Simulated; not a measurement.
Input file:

```yaml
crystal:
  periodic: [false, false, false]
  atoms:
    - {symbol: B, position_ang: [0.000000, 0.000000, 1.909700]}
    - {symbol: Si, position_ang: [0.000000, 0.000000, 0.048400]}
    - {symbol: P, position_ang: [0.000000, 0.000000, -1.958100]}
basis:
  gaussian: {orbitals: STO-3G}
magnetization: {spin_polarized: true, initial_magnetization: 0}
correlation: {method: ccsdt_q_b, electrons: outside_noble_gas}
output: {forces: true}
```

```sh
$ dft run in.yaml --threads 1 --pin off --events-out ev --progress --plain --max-ram 2393MiB
```

Question: Roughly how long does this take on 1 thread of Arm Neoverse V1, shared host, and how much host memory?

Answer: 18 s wall and 0.21 GiB.

```
385 factors; integrals over basis functions are off by at most 2.8e-8 eV
mean field evaluation 1: about -17590.5971 eV, gradient 1.9e1 eV
mean field evaluation 2: about -17590.6040 eV, gradient 1.9e1 eV
mean field evaluation 4: about -17593.8102 eV, gradient 1.9e0 eV
mean field evaluation 8: about -17593.8900 eV, gradient 9.8e-3 eV
mean field evaluation 16: about -17594.0631 eV, gradient 1.1e0 eV
mean field evaluation 32: about -17595.0690 eV, gradient 2.6e0 eV
mean field evaluation 64: about -17590.5971 eV, gradient 1.9e1 eV
mean field evaluation 96: about -17591.1044 eV, gradient 1.7e-6 eV
mean field evaluation 128: about -17595.0997 eV, gradient 1.5e-5 eV
mean field evaluation 160: about -17591.9841 eV, gradient 3.4e-5 eV
...
mean field -17596.00510289 eV, -646.6412605307 hartree, gradient 1.9e-6 eV, S^2 1.942258; 33 other end points of the search recorded, 0 dependent functions left out
determinant -17596.00510289 eV, -646.6412605307 hartree, with singles and doubles -17599.29339383 eV, -646.7621029939 hartree
determinant -17595.09970463 eV, -646.6079877581 hartree, with singles and doubles -17598.71526363 eV, -646.7408571006 hartree
determinant -17594.92876827 eV, -646.6017059630 hartree, with singles and doubles -17599.49425039 eV, -646.7694843363 hartree
determinant -17594.47882452 eV, -646.5851708352 hartree, with singles and doubles -17598.16427580 eV, -646.7206086716 hartree
determinant -17594.23158406 eV, -646.5760849157 hartree, with singles and doubles -17598.55202462 eV, -646.7348581777 hartree
determinant -17594.15659643 eV, -646.5733291713 hartree, with singles and doubles -17597.08262974 eV, -646.6808589120 hartree
determinant -17594.09857129 eV, -646.5711967867 hartree, with singles and doubles -17597.86974634 eV, -646.7097849136 hartree
determinant -17594.09615919 eV, -646.5711081434 hartree, with singles and doubles -17598.26252654 eV, -646.7242193195 hartree
determinant -17593.82873069 eV, -646.5612803273 hartree, with singles and doubles -17598.68457595 eV, -646.7397293493 hartree
determinant -17593.59388147 eV, -646.5526497779 hartree, with singles and doubles -17597.19565499 eV, -646.6850125134 hartree
determinant -17593.59313136 eV, -646.5526222117 hartree, with singles and doubles -17597.38372504 eV, -646.6919239602 hartree
determinant -17593.58868274 eV, -646.5524587281 hartree, with singles and doubles -17597.04535022 eV, -646.6794889147 hartree
determinant -17593.24945026 eV, -646.5399921643 hartree, with singles and doubles -17598.60230686 eV, -646.7367060159 hartree
determinant -17592.80362471 eV, -646.5236083776 hartree, with singles and doubles -17595.65810833 eV, -646.6285087158 hartree
determinant -17592.75216872 eV, -646.5217174049 hartree, with singles and doubles -17596.54872037 eV, -646.6612381047 hartree
determinant -17591.98407850 eV, -646.4934906099 hartree, with singles and doubles -17594.69203557 eV, -646.5930061965 hartree
determinant -17591.10440996 eV, -646.4611633873 hartree, with singles and doubles -17596.00235579 eV, -646.6411595764 hartree
determinant -17596.00510289 eV, -646.6412605307 hartree, with singles and doubles -17599.55415112 eV, -646.7716856473 hartree
determinant -17595.09970463 eV, -646.6079877581 hartree, with singles and doubles -17598.84043323 eV, -646.7454569988 hartree
determinant -17594.92876827 eV, -646.6017059630 hartree, with singles and doubles -17599.71790825 eV, -646.7777036110 hartree
determinant -17594.47882452 eV, -646.5851708352 hartree, with singles and doubles -17598.74869288 eV, -646.7420856031 hartree
determinant -17594.23158406 eV, -646.5760849157 hartree, with singles and doubles -17598.78112757 eV, -646.7432775561 hartree
determinant -17594.15659643 eV, -646.5733291713 hartree, with singles and doubles -17597.33564415 eV, -646.6901570199 hartree
determinant -17594.09857129 eV, -646.5711967867 hartree, with singles and doubles -17597.72145390 eV, -646.7043352670 hartree
determinant -17594.09615919 eV, -646.5711081434 hartree, with singles and doubles -17598.51870343 eV, -646.7336336465 hartree
determinant -17593.82873069 eV, -646.5612803273 hartree, with singles and doubles -17598.87725817 eV, -646.7468102902 hartree
determinant -17593.59388147 eV, -646.5526497779 hartree, with singles and doubles -17598.30360251 eV, -646.7257288335 hartree
determinant -17593.59313136 eV, -646.5526222117 hartree, with singles and doubles -17598.43890063 eV, -646.7307009477 hartree
determinant -17593.58868274 eV, -646.5524587281 hartree, with singles and doubles -17597.07732494 eV, -646.6806639641 hartree
determinant -17593.24945026 eV, -646.5399921643 hartree, with singles and doubles -17598.94610765 eV, -646.7493404622 hartree
determinant -17592.80362471 eV, -646.5236083776 hartree, with singles and doubles -17595.61592807 eV, -646.6269586196 hartree
determinant -17592.75216872 eV, -646.5217174049 hartree, with singles and doubles -17596.59741409 eV, -646.6630275655 hartree
determinant -17591.98407850 eV, -646.4934906099 hartree, with singles and doubles -17595.55488951 eV, -646.6247154940 hartree
determinant -17591.10440996 eV, -646.4611633873 hartree, with singles and doubles -17596.35426519 eV, -646.6540920083 hartree
determinant -17595.69985010 eV, -646.6300426976 hartree, with singles and doubles -17599.40592247 eV, -646.7662383451 hartree
determinant -17594.91197518 eV, -646.6010888282 hartree, with singles and doubles -17599.41192348 eV, -646.7664588780 hartree
determinant -17593.89000385 eV, -646.5635320745 hartree, with singles and doubles -17599.56408293 eV, -646.7720506345 hartree
determinant -17589.42448223 eV, -646.3994271818 hartree, with singles and doubles -17594.60442439 eV, -646.5897865449 hartree
11 core orbitals not correlated: weight in the atoms' cores, before any rotation towards them, 0.999 or more for the frozen orbitals, at most 0.000 for the correlated occupied ones
reference -17596.00510289 eV, -646.6412605307 hartree; 6, 6 occupied and 6, 6 virtual orbitals, 385 factors
second order -1.62079563 eV of doubles, -0.00000000 eV of singles
...
cycle  40  -3.76552224 eV  change   -1.2e-5 eV  update   7.3e-6
cycle  41  -3.76553497 eV  change   -1.3e-5 eV  update   5.8e-6
cycle  42  -3.76554355 eV  change   -8.6e-6 eV  update   5.0e-6
cycle  43  -3.76555049 eV  change   -6.9e-6 eV  update   4.3e-6
cycle  44  -3.76555949 eV  change   -9.0e-6 eV  update   3.1e-6
cycle  45  -3.76556916 eV  change   -9.7e-6 eV  update   2.8e-6
cycle  46  -3.76557690 eV  change   -7.7e-6 eV  update   2.0e-6
cycle  47  -3.76558209 eV  change   -5.2e-6 eV  update   1.7e-6
cycle  48  -3.76558427 eV  change   -2.2e-6 eV  update   1.5e-6
cycle  49  -3.76558461 eV  change   -3.5e-7 eV  update   9.4e-7
perturbative correction -0.06717531 eV, -0.0024686470 hartree
WARN: the results are in doubt because among natural orbitals full CI differs from the method by -0.091 eV
the calculation of the forces begins
WARN: the results are in doubt because the forces break the atoms' symmetry
Total energy: -17599.83786281 eV, -646.7821118598 hartree
Atom 0 at     0.000000     0.000000     1.909700 Å, force     0.043218     0.000000     2.973760 eV/Å
Atom 1 at     0.000000     0.000000     0.048400 Å, force    -0.083308    -0.000000    -4.499840 eV/Å
Atom 2 at     0.000000     0.000000    -1.958100 Å, force     0.040090     0.000000     1.526080 eV/Å
Dipole moment:    -0.000858    -0.000000    -0.204844 e Å
In doubt: the forces break the atoms' symmetry
In doubt: among natural orbitals full CI differs from the method by -0.091 eV
```

The T1 diagnostic is 0.164.
